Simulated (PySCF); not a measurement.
PySCF input (CCSD(T)/cc-pVDZ):

```python
from pyscf import gto, scf, mp, cc as ccmod

mol = gto.M(
    atom='''
    P    -0.00494663   -0.00315703    0.11662516
    H     0.03811855    1.04938416   -0.84687971
    H     0.03608089   -1.00202865   -0.90249773
    ''',
    basis='cc-pvdz',
    charge=1,
    spin=0,
    verbose=4,
)

mf = scf.RHF(mol)
mf.conv_tol = 1e-10
mf.max_cycle = 100
mf.kernel()
mp2 = mp.MP2(mf, frozen=5).run()
cc = ccmod.CCSD(mf, frozen=5)
cc.max_cycle = 100
cc.kernel()
et = cc.ccsd_t()
print(f'E(CCSD(T)) = {cc.e_tot + et:.9f}')
```

End of the output:

```
Extra cycle  E= -341.529495686022  delta_E= 1.14e-13  |g|= 2.49e-07  |ddm|= 1.82e-06
converged SCF energy = -341.529495686022

******** <class 'pyscf.mp.mp2.RMP2'> ********
nocc = 3, nmo = 23
frozen orbitals 5
E(RMP2) = -341.626406467089  E_corr = -0.0969107810671729
E(SCS-RMP2) = -341.635637067341  E_corr = -0.106141381319505
E_corr(same-spin) = -0.0117133338012718
E_corr(oppo-spin) = -0.0851974472659011

******** <class 'pyscf.cc.ccsd.CCSD'> ********
CC2 = 0
CCSD nocc = 3, nmo = 23
frozen orbitals 5
max_cycle = 100
direct = 0
conv_tol = 1e-07
conv_tol_normt = 1e-05
diis_space = 6
diis_start_cycle = 0
diis_start_energy_diff = 1e+09
Init t2, MP2 energy = -341.626406466829  E_corr(MP2) -0.0969107808067271
Init E_corr(CCSD) = -0.0969107808067615
cycle = 1  E_corr(CCSD) = -0.116938287884513  dE = -0.0200275071  norm(t1,t2) = 0.0471379
cycle = 2  E_corr(CCSD) = -0.122564934829747  dE = -0.00562664695  norm(t1,t2) = 0.0213735
cycle = 3  E_corr(CCSD) = -0.126531835628505  dE = -0.0039669008  norm(t1,t2) = 0.0117627
cycle = 4  E_corr(CCSD) = -0.126344936340529  dE = 0.000186899288  norm(t1,t2) = 0.00331049
cycle = 5  E_corr(CCSD) = -0.126346745836357  dE = -1.80949583e-06  norm(t1,t2) = 0.000918713
cycle = 6  E_corr(CCSD) = -0.126352158008182  dE = -5.41217183e-06  norm(t1,t2) = 0.000284314
cycle = 7  E_corr(CCSD) = -0.126343867343675  dE = 8.29066451e-06  norm(t1,t2) = 0.000104363
cycle = 8  E_corr(CCSD) = -0.12634469829981  dE = -8.30956136e-07  norm(t1,t2) = 2.15996e-05
cycle = 9  E_corr(CCSD) = -0.126344884010804  dE = -1.85710994e-07  norm(t1,t2) = 6.48934e-06
cycle = 10  E_corr(CCSD) = -0.12634474378497  dE = 1.40225835e-07  norm(t1,t2) = 1.19162e-06
cycle = 11  E_corr(CCSD) = -0.126344739248211  dE = 4.53675869e-09  norm(t1,t2) = 4.04907e-07
CCSD converged
E(CCSD) = -341.6558404252702  E_corr = -0.1263447392482113
CCSD(T) correction = -0.00245741446115559
E(CCSD(T)) = -341.658297840
```
